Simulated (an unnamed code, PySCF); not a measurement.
Dimer: H2O (SMILES O) (first 3 atoms) with C2H2 (SMILES C#C); geometry from B3LYP-D3(BJ)/def2-TZVP, rigid monomers moved along the line of their centres of mass till O1···H6 is 3.88 Å.
(charge 0, multiplicity 1):
```xyz
7

O      0.085    -0.311    -0.110
H      0.944    -0.138    -0.509
H     -0.540     0.245    -0.587
C     -0.123    -0.024     4.820
C     -0.157     0.121     6.009
H     -0.092    -0.148     3.758
H     -0.187     0.246     7.064
```

Interaction energies are E(AB) − E(A) − E(B) at the monomers' geometry in the complex; basis-set methods are counterpoise corrected. Rows marked so take none.

Frozen-core correlation. CBS(a, b) extrapolates the correlation energy as X⁻³ and adds the Hartree–Fock energy of set b. Rows in 3-21G carry no dispersion term and start afresh at each structure.

Codes used: the unnamed code with Gaussian orbitals; PySCF for 3-21G rows. Values without a source in brackets are computed.

**Question.** Estimate the interaction energy that B3LYP/3-21G (no counterpoise) returns for this input.

**Answer.** -0.8 kcal/mol
